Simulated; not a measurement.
# Molecular dynamics of H6OSi

Input file:

```yaml
crystal:
  periodic: [false, false, false]
  atoms:
    - { symbol: Si, position_ang: [0.066973, -0.08216, 0.015048] }
    - { symbol: O, position_ang: [0.113288, -0.284286, 1.892017] }
    - { symbol: H, position_ang: [-0.714096, -0.311231, 2.398922] }
    - { symbol: H, position_ang: [1.271719, 0.47945, -0.660813] }
    - { symbol: H, position_ang: [-0.823885, 1.130515, 0.206148] }
    - { symbol: H, position_ang: [-0.78202, -0.966844, -0.84143] }
    - { symbol: H, position_ang: [0.989312, -1.51799, 0.461767] }
    - { symbol: H, position_ang: [0.609109, -1.216852, 1.49624] }
basis:
  gaussian: { orbitals: def2-SVP }
hamiltonian:
  xc: pbe0
md:
  timestep: 0.5
  n_steps: 200
  ensemble: nve
  temperature: 300.0
  initial_velocities: maxwell_boltzmann
  seed: 7418
```

Command:

```bash
$ dft run input.yaml --threads 1 --pin off --max-ram 2048MiB --backend cpu --events-out ev --progress --plain --runs-dir out
```

It starts at the highest image of a converged band. Of that band: Neighbouring images differ by up to 1.6 eV, so the band resolves the path poorly. A vibrational analysis at the climbing image gives one clearly imaginary mode, 1244i cm⁻¹: a first-order saddle point.

Output, in part (one step line in 3, the closing report, with atoms numbered from 0):

```
md step     0: t =     0.00 fs  T =   300.0 K  F+E_penalty+E_count = -10010.42546857 eV  E_kin = 0.232668 eV  conserved = -10010.19280057 eV  (21 SCF iters)
md step     3: t =     1.50 fs  T =   267.3 K  F+E_penalty+E_count = -10010.39979078 eV  E_kin = 0.207290 eV  conserved = -10010.19250116 eV  (22 SCF iters)
md step     6: t =     3.00 fs  T =   203.8 K  F+E_penalty+E_count = -10010.35034294 eV  E_kin = 0.158078 eV  conserved = -10010.19226487 eV  (22 SCF iters)
md step     9: t =     4.50 fs  T =   149.7 K  F+E_penalty+E_count = -10010.30834672 eV  E_kin = 0.116076 eV  conserved = -10010.19227083 eV  (22 SCF iters)
md step    12: t =     6.00 fs  T =   113.7 K  F+E_penalty+E_count = -10010.28022390 eV  E_kin = 0.088177 eV  conserved = -10010.19204642 eV  (22 SCF iters)
md step    15: t =     7.50 fs  T =   126.8 K  F+E_penalty+E_count = -10010.29044224 eV  E_kin = 0.098337 eV  conserved = -10010.19210564 eV  (22 SCF iters)
md step    18: t =     9.00 fs  T =   182.8 K  F+E_penalty+E_count = -10010.33406100 eV  E_kin = 0.141793 eV  conserved = -10010.19226801 eV  (22 SCF iters)
md step    21: t =    10.50 fs  T =   260.8 K  F+E_penalty+E_count = -10010.39449757 eV  E_kin = 0.202253 eV  conserved = -10010.19224413 eV  (22 SCF iters)
md step    24: t =    12.00 fs  T =   364.3 K  F+E_penalty+E_count = -10010.47500582 eV  E_kin = 0.282548 eV  conserved = -10010.19245779 eV  (22 SCF iters)
md step    27: t =    13.50 fs  T =   469.7 K  F+E_penalty+E_count = -10010.55694067 eV  E_kin = 0.364280 eV  conserved = -10010.19266038 eV  (22 SCF iters)
md step    30: t =    15.00 fs  T =   545.9 K  F+E_penalty+E_count = -10010.61619395 eV  E_kin = 0.423358 eV  conserved = -10010.19283631 eV  (22 SCF iters)
md step    33: t =    16.50 fs  T =   568.6 K  F+E_penalty+E_count = -10010.63386661 eV  E_kin = 0.441014 eV  conserved = -10010.19285287 eV  (22 SCF iters)
md step    36: t =    18.00 fs  T =   550.9 K  F+E_penalty+E_count = -10010.61953273 eV  E_kin = 0.427228 eV  conserved = -10010.19230451 eV  (22 SCF iters)
md step    39: t =    19.50 fs  T =   586.1 K  F+E_penalty+E_count = -10010.64650695 eV  E_kin = 0.454552 eV  conserved = -10010.19195451 eV  (22 SCF iters)
md step    42: t =    21.00 fs  T =   730.3 K  F+E_penalty+E_count = -10010.75878378 eV  E_kin = 0.566380 eV  conserved = -10010.19240358 eV  (21 SCF iters)
md step    45: t =    22.50 fs  T =   916.7 K  F+E_penalty+E_count = -10010.90379625 eV  E_kin = 0.710945 eV  conserved = -10010.19285166 eV  (22 SCF iters)
md step    48: t =    24.00 fs  T =  1056.7 K  F+E_penalty+E_count = -10011.01264967 eV  E_kin = 0.819499 eV  conserved = -10010.19315072 eV  (21 SCF iters)
md step    51: t =    25.50 fs  T =  1098.9 K  F+E_penalty+E_count = -10011.04508160 eV  E_kin = 0.852258 eV  conserved = -10010.19282365 eV  (22 SCF iters)
md step    54: t =    27.00 fs  T =  1099.6 K  F+E_penalty+E_count = -10011.04494989 eV  E_kin = 0.852808 eV  conserved = -10010.19214236 eV  (22 SCF iters)
md step    57: t =    28.50 fs  T =  1169.4 K  F+E_penalty+E_count = -10011.09900812 eV  E_kin = 0.906906 eV  conserved = -10010.19210253 eV  (22 SCF iters)
md step    60: t =    30.00 fs  T =  1317.8 K  F+E_penalty+E_count = -10011.21460905 eV  E_kin = 1.022066 eV  conserved = -10010.19254267 eV  (22 SCF iters)
md step    63: t =    31.50 fs  T =  1469.0 K  F+E_penalty+E_count = -10011.33220140 eV  E_kin = 1.139306 eV  conserved = -10010.19289571 eV  (21 SCF iters)
md step    66: t =    33.00 fs  T =  1558.9 K  F+E_penalty+E_count = -10011.40224969 eV  E_kin = 1.209016 eV  conserved = -10010.19323372 eV  (21 SCF iters)
md step    69: t =    34.50 fs  T =  1556.3 K  F+E_penalty+E_count = -10011.39981328 eV  E_kin = 1.207002 eV  conserved = -10010.19281125 eV  (22 SCF iters)
md step    72: t =    36.00 fs  T =  1556.5 K  F+E_penalty+E_count = -10011.39902054 eV  E_kin = 1.207141 eV  conserved = -10010.19187965 eV  (21 SCF iters)
md step    75: t =    37.50 fs  T =  1688.2 K  F+E_penalty+E_count = -10011.50199751 eV  E_kin = 1.309274 eV  conserved = -10010.19272375 eV  (22 SCF iters)
md step    78: t =    39.00 fs  T =  1828.9 K  F+E_penalty+E_count = -10011.61166196 eV  E_kin = 1.418411 eV  conserved = -10010.19325143 eV  (22 SCF iters)
md step    81: t =    40.50 fs  T =  1884.3 K  F+E_penalty+E_count = -10011.65377725 eV  E_kin = 1.461358 eV  conserved = -10010.19241964 eV  (21 SCF iters)
md step    84: t =    42.00 fs  T =  1948.7 K  F+E_penalty+E_count = -10011.70385487 eV  E_kin = 1.511349 eV  conserved = -10010.19250561 eV  (21 SCF iters)
md step    87: t =    43.50 fs  T =  2025.7 K  F+E_penalty+E_count = -10011.76372729 eV  E_kin = 1.571047 eV  conserved = -10010.19268017 eV  (24 SCF iters)
md step    90: t =    45.00 fs  T =  2096.4 K  F+E_penalty+E_count = -10011.81854366 eV  E_kin = 1.625918 eV  conserved = -10010.19262603 eV  (22 SCF iters)
md step    93: t =    46.50 fs  T =  2159.2 K  F+E_penalty+E_count = -10011.86785278 eV  E_kin = 1.674603 eV  conserved = -10010.19325005 eV  (22 SCF iters)
md step    96: t =    48.00 fs  T =  2125.0 K  F+E_penalty+E_count = -10011.84131292 eV  E_kin = 1.648089 eV  conserved = -10010.19322406 eV  (22 SCF iters)
md step    99: t =    49.50 fs  T =  2012.0 K  F+E_penalty+E_count = -10011.75240175 eV  E_kin = 1.560439 eV  conserved = -10010.19196277 eV  (22 SCF iters)
md step   102: t =    51.00 fs  T =  2000.6 K  F+E_penalty+E_count = -10011.74374150 eV  E_kin = 1.551575 eV  conserved = -10010.19216623 eV  (21 SCF iters)
md step   105: t =    52.50 fs  T =  2075.2 K  F+E_penalty+E_count = -10011.80247590 eV  E_kin = 1.609471 eV  conserved = -10010.19300476 eV  (21 SCF iters)
md step   108: t =    54.00 fs  T =  2106.5 K  F+E_penalty+E_count = -10011.82671249 eV  E_kin = 1.633701 eV  conserved = -10010.19301135 eV  (21 SCF iters)
md step   111: t =    55.50 fs  T =  2069.0 K  F+E_penalty+E_count = -10011.79751815 eV  E_kin = 1.604600 eV  conserved = -10010.19291810 eV  (21 SCF iters)
md step   114: t =    57.00 fs  T =  1979.9 K  F+E_penalty+E_count = -10011.72777481 eV  E_kin = 1.535527 eV  conserved = -10010.19224825 eV  (21 SCF iters)
md step   117: t =    58.50 fs  T =  1947.4 K  F+E_penalty+E_count = -10011.70206007 eV  E_kin = 1.510306 eV  conserved = -10010.19175359 eV  (21 SCF iters)
md step   120: t =    60.00 fs  T =  2034.5 K  F+E_penalty+E_count = -10011.77062817 eV  E_kin = 1.577916 eV  conserved = -10010.19271266 eV  (21 SCF iters)
md step   123: t =    61.50 fs  T =  2114.0 K  F+E_penalty+E_count = -10011.83246181 eV  E_kin = 1.639499 eV  conserved = -10010.19296293 eV  (21 SCF iters)
md step   126: t =    63.00 fs  T =  2133.2 K  F+E_penalty+E_count = -10011.84733866 eV  E_kin = 1.654400 eV  conserved = -10010.19293890 eV  (21 SCF iters)
md step   129: t =    64.50 fs  T =  2104.5 K  F+E_penalty+E_count = -10011.82492912 eV  E_kin = 1.632195 eV  conserved = -10010.19273461 eV  (21 SCF iters)
md step   132: t =    66.00 fs  T =  2068.7 K  F+E_penalty+E_count = -10011.79669418 eV  E_kin = 1.604417 eV  conserved = -10010.19227756 eV  (21 SCF iters)
md step   135: t =    67.50 fs  T =  2082.0 K  F+E_penalty+E_count = -10011.80742956 eV  E_kin = 1.614692 eV  conserved = -10010.19273713 eV  (22 SCF iters)
md step   138: t =    69.00 fs  T =  2067.5 K  F+E_penalty+E_count = -10011.79671855 eV  E_kin = 1.603441 eV  conserved = -10010.19327711 eV  (22 SCF iters)
md step   141: t =    70.50 fs  T =  1958.1 K  F+E_penalty+E_count = -10011.71090498 eV  E_kin = 1.518646 eV  conserved = -10010.19225940 eV  (22 SCF iters)
md step   144: t =    72.00 fs  T =  1896.5 K  F+E_penalty+E_count = -10011.66273056 eV  E_kin = 1.470835 eV  conserved = -10010.19189594 eV  (22 SCF iters)
md step   147: t =    73.50 fs  T =  1942.0 K  F+E_penalty+E_count = -10011.69863849 eV  E_kin = 1.506121 eV  conserved = -10010.19251769 eV  (21 SCF iters)
md step   150: t =    75.00 fs  T =  2008.9 K  F+E_penalty+E_count = -10011.75052331 eV  E_kin = 1.557985 eV  conserved = -10010.19253858 eV  (21 SCF iters)
md step   153: t =    76.50 fs  T =  2065.6 K  F+E_penalty+E_count = -10011.79518520 eV  E_kin = 1.602032 eV  conserved = -10010.19315349 eV  (22 SCF iters)
md step   156: t =    78.00 fs  T =  2031.1 K  F+E_penalty+E_count = -10011.76837058 eV  E_kin = 1.575260 eV  conserved = -10010.19311069 eV  (22 SCF iters)
md step   159: t =    79.50 fs  T =  1934.7 K  F+E_penalty+E_count = -10011.69228464 eV  E_kin = 1.500505 eV  conserved = -10010.19177921 eV  (22 SCF iters)
md step   162: t =    81.00 fs  T =  1973.5 K  F+E_penalty+E_count = -10011.72262973 eV  E_kin = 1.530606 eV  conserved = -10010.19202369 eV  (21 SCF iters)
md step   165: t =    82.50 fs  T =  2111.3 K  F+E_penalty+E_count = -10011.83067030 eV  E_kin = 1.637432 eV  conserved = -10010.19323833 eV  (21 SCF iters)
md step   168: t =    84.00 fs  T =  2161.9 K  F+E_penalty+E_count = -10011.86971830 eV  E_kin = 1.676655 eV  conserved = -10010.19306354 eV  (20 SCF iters)
md step   171: t =    85.50 fs  T =  2109.9 K  F+E_penalty+E_count = -10011.82929370 eV  E_kin = 1.636321 eV  conserved = -10010.19297297 eV  (21 SCF iters)
md step   174: t =    87.00 fs  T =  1989.3 K  F+E_penalty+E_count = -10011.73513035 eV  E_kin = 1.542833 eV  conserved = -10010.19229731 eV  (21 SCF iters)
md step   177: t =    88.50 fs  T =  1913.0 K  F+E_penalty+E_count = -10011.67553172 eV  E_kin = 1.483659 eV  conserved = -10010.19187294 eV  (21 SCF iters)
md step   180: t =    90.00 fs  T =  1945.4 K  F+E_penalty+E_count = -10011.70144875 eV  E_kin = 1.508798 eV  conserved = -10010.19265045 eV  (21 SCF iters)
md step   183: t =    91.50 fs  T =  1973.7 K  F+E_penalty+E_count = -10011.72360133 eV  E_kin = 1.530712 eV  conserved = -10010.19288901 eV  (21 SCF iters)
md step   186: t =    93.00 fs  T =  1959.4 K  F+E_penalty+E_count = -10011.71215735 eV  E_kin = 1.519646 eV  conserved = -10010.19251118 eV  (21 SCF iters)
md step   189: t =    94.50 fs  T =  1951.7 K  F+E_penalty+E_count = -10011.70634664 eV  E_kin = 1.513681 eV  conserved = -10010.19266573 eV  (21 SCF iters)
md step   192: t =    96.00 fs  T =  1958.8 K  F+E_penalty+E_count = -10011.71133497 eV  E_kin = 1.519155 eV  conserved = -10010.19217968 eV  (21 SCF iters)
md step   195: t =    97.50 fs  T =  2033.8 K  F+E_penalty+E_count = -10011.77016829 eV  E_kin = 1.577324 eV  conserved = -10010.19284421 eV  (21 SCF iters)
md step   198: t =    99.00 fs  T =  2075.8 K  F+E_penalty+E_count = -10011.80335701 eV  E_kin = 1.609937 eV  conserved = -10010.19341962 eV  (21 SCF iters)
md step   200: t =   100.00 fs  T =  2032.5 K  F+E_penalty+E_count = -10011.76913433 eV  E_kin = 1.576348 eV  conserved = -10010.19278618 eV  (20 SCF iters)
Total energy: -10011.76916089 eV, -367.9257304420 hartree
Atom 0 at    -0.116547    -0.070876    -1.145314 Å, force     0.853501    -0.447599    -0.872404 eV/Å
Atom 1 at     0.426017    -0.450731     3.931553 Å, force    -0.350801     0.541750     0.093628 eV/Å
Atom 2 at     1.196825     0.007400     3.608164 Å, force     0.950121    -0.255307    -0.382508 eV/Å
Atom 3 at    -0.461609    -0.297650     0.266398 Å, force    -0.068916     0.104608     0.430432 eV/Å
Atom 4 at    -1.339161     0.145652    -1.965164 Å, force    -0.102720     0.180291     0.037446 eV/Å
Atom 5 at     0.870810     1.091330    -1.328922 Å, force    -0.493714    -0.528501     0.154196 eV/Å
Atom 6 at     0.509650    -1.372866    -1.682784 Å, force    -0.177504     0.690403     0.286247 eV/Å
Atom 7 at    -0.076756     0.350595     4.121719 Å, force    -0.609966    -0.285645     0.252962 eV/Å
Dipole moment:     0.076146     0.450855    -0.005632 e Å
```

The run went to its last step. The conserved energy stayed within 0.16 meV per atom of its start (net change 0.0019 meV per atom), so the integration is sound. The kinetic energy rose, since the run started high on the potential surface and went downhill. It ends in pieces (H2O + H4Si), so much of that is their flight and rotation, not heat. A run of 0.1 ps of so small a system gives no equilibrium averages. The orbitals stay closed-shell, which can raise the energy where a bond breaks towards radicals; this wasn't checked here.

Between its relaxed ends the band would form Si1–H7, O2–H8 and break Si1–O2, H7–H8. These pairs go: Si1–H7 1.76 → 1.54 Å, O2–H8 1.13 → 0.96 Å, Si1–O2 1.89 → 5.12 Å, H7–H8 1.14 → 6.08 Å. In the last frame they stand as after the step (other bonds may differ from the relaxed reactants and products). It ends as H2O + H4Si. Pairs count as bonded within 1.25 times the sum of covalent radii (0.12 Å more for H–H).

Last frame:

```xyz
8
Properties=species:S:1:pos:R:3
Si -0.117 -0.071 -1.145
O 0.426 -0.451 3.932
H 1.197 0.007 3.608
H -0.462 -0.298 0.266
H -1.339 0.146 -1.965
H 0.871 1.091 -1.329
H 0.510 -1.373 -1.683
H -0.077 0.351 4.122
```

The run took 4.7 min on 1 thread of Arm Neoverse V1, on a shared host, peak memory 0.11 GiB.
